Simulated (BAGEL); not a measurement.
**HF/6-31G(d) (density fitting with qzvpp-jkfit, spherical functions) run of CHN3O (SMILES c1nnon1)**

Aim: the energy change on altering one bond length of CHN3O at HF/6-31G* (density fitting with qzvpp-jkfit, spherical functions), from 2 runs. 

The calculation is run with BAGEL 1.2.2.

1 further run of the same task is left out (set aside as unsound or not needed).

**1. The structure to begin with**

The species is CHN3O (6 atoms), meant as a singlet with charge 0. As SMILES, `c1nnon1`. The shape is that of a GFN2-xTB optimisation.

Bond lengths: C1–N2 1.362 Å, N2–N3 1.246 Å, N3–O4 1.352 Å, C1–N5 1.302 Å, O4–N5 1.328 Å, C1–H6 1.068 Å. Angles: C1–N2–N3 107.2°, N2–C1–N5 110.3°, N2–N3–O4 108.8°, N3–O4–N5 109.0°, C1–N5–O4 104.8°, N2–C1–H6 124.6°, N5–C1–H6 125.1°.

**2. The energy at HF/6-31G(d) (density fitting with qzvpp-jkfit, spherical functions)**

File job.json:

```json
{ "bagel": [

{
  "title": "molecule",
  "basis": "6-31gs.json",
  "df_basis": "qzvpp-jkfit",
  "angstrom": true,
  "geometry": [
    { "atom": "C", "xyz": [    0.082870,    0.599490,    0.418470 ] },
    { "atom": "N", "xyz": [    0.239500,   -0.699030,    0.799790 ] },
    { "atom": "N", "xyz": [    0.009370,   -1.405890,   -0.200060 ] },
    { "atom": "O", "xyz": [   -0.297710,   -0.599990,   -1.241570 ] },
    { "atom": "N", "xyz": [   -0.248050,    0.664310,   -0.838840 ] },
    { "atom": "H", "xyz": [    0.214020,    1.441110,    1.062200 ] }
  ]
},
{ "title": "hf" },
{ "title": "print", "file": "orbitals.molden", "orbitals": true }

]}
```

The basis set 6-31G* is read from a file made from the Basis Set Exchange's data (not shown).

On the command line:

```bash
$ BAGEL_NUM_THREADS=1 BAGEL job.json > job.out
```

Log:

```text
* using 1 threads per process

  ===============================================================
  ===============================================================

  *** Geometry ***

  { "atom" : "C", "xyz" : [      0.156602,      1.132872,      0.790794 ] },
  { "atom" : "N", "xyz" : [      0.452589,     -1.320975,      1.511384 ] },
  { "atom" : "N", "xyz" : [      0.017707,     -2.656747,     -0.378059 ] },
  { "atom" : "O", "xyz" : [     -0.562590,     -1.133817,     -2.346227 ] },
  { "atom" : "N", "xyz" : [     -0.468747,      1.255364,     -1.585178 ] },
  { "atom" : "H", "xyz" : [      0.404439,      2.723303,      2.007267 ] },

  Number of auxiliary basis functions:      401

  Since a DF basis is specified, we compute 2- and 3-index integrals:
    o Being stored without compression. Storage requirement is 0.017 GB

  Number of basis functions:       72
  Number of electrons      :       36

    * METHOD: MOLECULE                             0.94

  *** RHF ***

  === Nuclear Repulsion ===
   167.9705921777

      * DIIS with orbital gradients will be used.

  === RHF iteration (6-31gs.json) ===
      0       -276.42291124          0.01422456           0.13
      1       -276.50694207          0.00668383           0.11
      2       -276.52178356          0.00231539           0.10
      3       -276.52448175          0.00081062           0.07
      4       -276.52481859          0.00030834           0.13
      5       -276.52490641          0.00011723           0.11
      6       -276.52492639          0.00007443           0.11
      7       -276.52493026          0.00002674           0.13
      8       -276.52493119          0.00001066           0.06
      9       -276.52493126          0.00000579           0.07
     10       -276.52493128          0.00000268           0.16
     11       -276.52493128          0.00000138           0.16
     12       -276.52493128          0.00000073           0.15
     13       -276.52493128          0.00000043           0.11
     14       -276.52493128          0.00000015           0.11
     15       -276.52493128          0.00000009           0.11
     16       -276.52493128          0.00000004           0.16
     17       -276.52493128          0.00000002           0.27
     18       -276.52493128          0.00000001           0.11
    * SCF iteration converged.

    * Permanent dipole moment:
           (   -0.104302,    -0.712309,    -0.519528) a.u.

    * METHOD: HF                                   3.04

    * METHOD: PRINT                                0.01

  ===============================================================
```

Run time: 5.1 s. Hardware: 1 thread of Intel Xeon at 2.50GHz (Skylake/Cascade Lake), shared host.

**3. The distorted shape at the same level**

File hf.json:

```json
{ "bagel": [

{
  "title": "molecule",
  "basis": "6-31gs.json",
  "df_basis": "qzvpp-jkfit",
  "angstrom": "true",
  "geometry": [
    { "atom": "C", "xyz": [    0.017295,    0.178680,    0.096605 ] },
    { "atom": "N", "xyz": [    0.173925,   -1.119840,    0.477925 ] },
    { "atom": "N", "xyz": [   -0.056205,   -1.826700,   -0.521925 ] },
    { "atom": "O", "xyz": [   -0.363285,   -1.020800,   -1.563435 ] },
    { "atom": "N", "xyz": [   -0.313625,    0.243500,   -1.160705 ] },
    { "atom": "H", "xyz": [    0.214020,    1.441110,    1.062200 ] }
  ]
},
{
  "title": "hf"
},
{
  "title": "print",
  "file": "orbitals.molden",
  "orbitals": "true"
}

]}
```

The basis set 6-31G* is read from a file made from the Basis Set Exchange's data (not shown).

On the command line:

```bash
$ BAGEL_NUM_THREADS=1 BAGEL hf.json > hf.out
```

Log:

```text
* using 1 threads per process

  ===============================================================
  ===============================================================

  *** Geometry ***

  { "atom" : "C", "xyz" : [      0.032683,      0.337656,      0.182557 ] },
  { "atom" : "N", "xyz" : [      0.328671,     -2.116191,      0.903147 ] },
  { "atom" : "N", "xyz" : [     -0.106212,     -3.451963,     -0.986295 ] },
  { "atom" : "O", "xyz" : [     -0.686509,     -1.929032,     -2.954464 ] },
  { "atom" : "N", "xyz" : [     -0.592665,      0.460148,     -2.193415 ] },
  { "atom" : "H", "xyz" : [      0.404439,      2.723303,      2.007267 ] },

  Number of auxiliary basis functions:      401

  Since a DF basis is specified, we compute 2- and 3-index integrals:
    o Being stored without compression. Storage requirement is 0.017 GB

  Number of basis functions:       72
  Number of electrons      :       36

    * METHOD: MOLECULE                             0.44

  *** RHF ***

  === Nuclear Repulsion ===
   165.9826050761

      * DIIS with orbital gradients will be used.

  === RHF iteration (6-31gs.json) ===
      0       -276.30969277          0.01478135           0.08
      1       -276.40609473          0.00763564           0.07
      2       -276.42544827          0.00252210           0.08
      3       -276.42878524          0.00101324           0.07
      4       -276.42929506          0.00034792           0.10
      5       -276.42940768          0.00014313           0.10
      6       -276.42943445          0.00009211           0.13
      7       -276.42944188          0.00003301           0.10
      8       -276.42944310          0.00001709           0.09
      9       -276.42944327          0.00000790           0.10
     10       -276.42944332          0.00000438           0.07
     11       -276.42944333          0.00000202           0.11
     12       -276.42944333          0.00000118           0.09
     13       -276.42944333          0.00000065           0.08
     14       -276.42944334          0.00000023           0.09
     15       -276.42944334          0.00000013           0.07
     16       -276.42944334          0.00000006           0.08
     17       -276.42944334          0.00000003           0.12
     18       -276.42944334          0.00000001           0.07
     19       -276.42944334          0.00000001           0.10
    * SCF iteration converged.

    * Permanent dipole moment:
           (   -0.115588,    -0.764026,    -0.571374) a.u.

    * METHOD: HF                                   2.11

    * METHOD: PRINT                                0.02

  ===============================================================
```

It took 3.3 s on 1 thread of Intel Xeon at 2.50GHz (Skylake/Cascade Lake), shared host.

**4. Outcome**

At HF/6-31G* (density fitting with qzvpp-jkfit, spherical functions):

| quantity | value |
| --- | --- |
| first shape: total energy | -276.52493 Eh |
| first shape: dipole moment | 2.26 D |
| first shape: HOMO energy | -12.47 eV |
| first shape: LUMO energy | 2.17 eV |
| first shape: HOMO–LUMO gap | 14.65 eV |
| distorted shape: total energy | -276.42944 Eh |
| distorted shape: dipole moment | 2.44 D |
| distorted shape: HOMO energy | -12.48 eV |
| distorted shape: LUMO energy | 2.17 eV |
| distorted shape: HOMO–LUMO gap | 14.66 eV |
| energy change with the C1–H6 bond stretched from 1.068 to 1.602 Å | 2.598 eV |

In words: With the C1–H6 bond stretched from 1.068 to 1.602 Å the energy rises by 2.60 eV (251 kJ/mol). The first shape isn't relaxed at this level, so the change isn't measured from a minimum.
